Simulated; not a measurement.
Spectroscopic constants of P₂, closed-shell singlet (the spin of the measured ground state).

D_e counts from the fitted minimum to each atom's lowest state at the same level, without counterpoise. The singlet is restricted.

Frozen-core correlation. CBS: X⁻³ extrapolation of the correlation energy, Hartree–Fock from the larger set.

Codes used: unnamed code (Gaussian orbitals). Each number belongs to the level named beside it.

Question: Give the bond energy D_e at the level CCSD(T)/CBS(aug-cc-pV(T+d)Z, aug-cc-pV(Q+d)Z).

Answer: 486 kJ/mol

Question: What is the computed bond energy D_e (SVWN5/def2-TZVPP)?

Answer: 599 kJ/mol

Question: Give the bond energy D_e at the level r2SCAN/def2-TZVPP.

Answer: 471 kJ/mol

Doubts at one or more of the structures used: a restricted determinant that unrestricted orbitals would lower (CCSD(T)/CBS(aug-cc-pV(T+d)Z, aug-cc-pV(Q+d)Z)).

The program is a quantum-chemistry and plane-wave code.
